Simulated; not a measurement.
System: rock-salt ScN. Method: PBE-D4 (PAW).

Numerical settings: plane-wave cutoff 520 eV, 14×14×14 k mesh, Fermi–Dirac smearing 0.01 eV, scalar-relativistic PAW data made under PBE.

Pressure at four volumes; x = ln(V/11.153 Å³). One pressure is withheld.

```
V (Å³/atom)        x  P (GPa)
-----------  -------  -------
10.484       -0.0619        ?
10.707       -0.0408     9.29
11.153        0.0000     0.02
11.822        0.0583   -10.77
```

Problem. Pass a parabola P(x) through the three rows shown, estimate the bulk modulus and its pressure derivative near zero pressure, and predict the withheld pressure.

Solution. Slopes between the rows: (0.02 − (9.29))/(0.0000 − (-0.0408)) = -227.21 and (-10.77 − (0.02))/(0.0583 − (0.0000)) = -185.08 GPa. Their difference over the span 0.0991 is c = 42.13/0.0991 = 425.1 GPa, so P(x) = 9.29 + (-227.21)(x − (-0.0408)) + 425.1 (x − (-0.0408))(x − (0.0000)). At the middle row B = −dP/dx = −[-227.21 + 425.1 × 0.0408] = 209.9 GPa, and B′ = dB/dP = 2c/B = 4.1. At x = -0.0619 the parabola gives 14.64 GPa; the run gives 14.70 GPa. The Birch–Murnaghan fit to the energies at all volumes has B0 = 209 GPa and B′ = 4.1.

Note: the gap of the solid is closed in this run; this level leaves the solid without a gap, although one is measured.

The program is an electronic-structure code.
